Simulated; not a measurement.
**AsH₂, doublet in cc-pVDZ: errors against full CI**

Geometry: a point of a stretch scan, not a stationary point.

```
atom   x (Å)    y (Å)    z (Å)
  As  0.0000  -0.0526  -0.0248
   H  0.0000   1.0200  -1.1107
   H  0.0000   2.8870   2.9512
```

Basis cc-pVDZ. Correlated methods freeze the noble-gas cores and the filled d shells of p-block atoms, which leaves 7 electrons in 23 orbitals. R marks a restricted (for open shells ROHF) determinant, U an unrestricted one. Active spaces: pair = (3e, 3o) about the gap; valence = (7e, 6o) chosen from the atoms' valence shells. No spin–orbit coupling is included, and no scalar relativity.

Full CI is exact within this basis and frozen core; it isn't the basis-set limit. The frozen core follows each run's orbitals, which can shift R against U totals by a few meV for light atoms and by up to 0.1 eV past Ca.

The R cluster runs have T1 = 0.371 on a determinant 2.51 eV above the lowest RHF solution, too large to trust, so RMP2, RCCSD, RCCSD(T) aren't compared. BCCD(T) turns its orbitals far from the restricted determinant (T1 = 0.378 for the singles of that rotation), so its spin and state can't be checked, and it isn't compared.

- UHF ⟨S²⟩: 1.765
- T1 diagnostic (RCCSD): 0.3711
- largest doubles amplitude (RCCSD): 0.082

```json
{"level": "RHF†", "E − E(full CI) (kJ/mol)": "441.7", "share of correlation (%)": "–", "wall time": "–"}
{"level": "CASSCF (pair space)", "E − E(full CI) (kJ/mol)": "266.7", "share of correlation (%)": "60.98", "wall time": "–"}
{"level": "NEVPT2 (pair space)", "E − E(full CI) (kJ/mol)": "54.3", "share of correlation (%)": "92.06", "wall time": "1.3 s"}
{"level": "MRCISD (pair space)", "E − E(full CI) (kJ/mol)": "13.1", "share of correlation (%)": "98.08", "wall time": "–"}
{"level": "MRCISD+Q (pair space)", "E − E(full CI) (kJ/mol)": "-2.9", "share of correlation (%)": "100.43", "wall time": "1.5 s"}
{"level": "CASSCF (valence space)", "E − E(full CI) (kJ/mol)": "213.2", "share of correlation (%)": "68.80", "wall time": "–"}
{"level": "NEVPT2 (valence space)", "E − E(full CI) (kJ/mol)": "49.9", "share of correlation (%)": "92.70", "wall time": "1.8 s"}
{"level": "NEVPT4(SD) (valence space)", "E − E(full CI) (kJ/mol)": "2.5", "share of correlation (%)": "99.63", "wall time": "2 s"}
{"level": "MRCISD (valence space)", "E − E(full CI) (kJ/mol)": "7.5", "share of correlation (%)": "98.90", "wall time": "–"}
{"level": "MRCISD+Q (valence space)", "E − E(full CI) (kJ/mol)": "-2.3", "share of correlation (%)": "100.34", "wall time": "2.1 s"}
```

A dagger marks rows that describe another state than the reference (another or a broken symmetry, a higher spin or other natural occupations), so the difference holds a gap between states beside the method's error.

The correlation energy at full CI, counted from the determinant under the R cluster runs, is -7.084 eV. That run took 2.5 min on 1 thread of Arm Neoverse V2, shared host over 7,840,360 determinants.

Run but not shown, since their state, orbitals or frozen core can't be matched to the reference's or they repeat it: UHF, RMP2, UMP2, CISD, RCCSD, UCCSD, RCCSD(T), UCCSD(T), BCCD(T), UCCSDT, UCCSDT(Q).

Times hold each run's SCF and search for its determinant on a shared host, so for small cases they say little of a method's own cost; they ran on 1 thread of Arm Neoverse V2.

More than 5 meV below full CI, which no variational method can be: MRCISD+Q (pair space), MRCISD+Q (valence space).

The full-CI state has the irrep A'' of Cs, in the program's axes.

Natural occupations of full CI about the gap: 1.960 1.940 1.076 0.993 0.917 0.042 0.010 0.010 0.010 0.010; effectively unpaired electrons, Σ n²(2−n)², 3.00. No single determinant describes this state well, so single-reference rows can miss without a flag.
